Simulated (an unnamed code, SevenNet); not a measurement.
# Chalcopyrite CdSnP2: properties by level of theory

```tsv
level (code)	equilibrium lattice constant a (Å)	lattice parameter c (Å)
SevenNet-l3i5 (SevenNet)	[?]	11.724
PBEsol (unnamed code)	5.887	11.565
PBE-D4 (unnamed code)	[?]	11.570
r²SCAN-D4 (unnamed code)	5.911	11.557
r²SCAN+rVV10 (unnamed code)	5.910	11.554
```

Question: Fill in the missing entries.

Answer: 
- SevenNet-l3i5 (SevenNet), equilibrium lattice constant a (Å): 5.986
- PBE-D4 (unnamed code), equilibrium lattice constant a (Å): 5.904

Caveats: the relaxation could not lower the start's symmetry, so the cell can be a saddle point above a distorted one (SevenNet-l3i5, PBEsol, PBE-D4, r²SCAN-D4, r²SCAN+rVV10). The unnamed code's density-functional and Hartree–Fock values are scalar-relativistic unless marked +SOC, with PAW data made under PBE.

Computed values are for the static lattice.
